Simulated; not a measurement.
## How the polycrystal shear modulus of zinc-blende CdS (metastable phase) moves with the method

No measured value is used here.

```tsv
level (code)	value (GPa)	cell (Å³/atom)
LDA	18.6	23.85
PBE	17.5	26.02
PBEsol	17.6	24.69
r²SCAN	17.1	25.38
B3LYP (VWN-RPA form)	19.5	26.60
HSE06	18.8	25.48
PBE0	18.9	25.42
Hartree–Fock	20.6	27.50
```

Each level is taken at its own relaxed cell. Cutoffs and k meshes differ between the levels. The program's density-functional and Hartree–Fock values are scalar-relativistic unless marked +SOC, with PAW data made under PBE.

The program is a code for electronic structure.
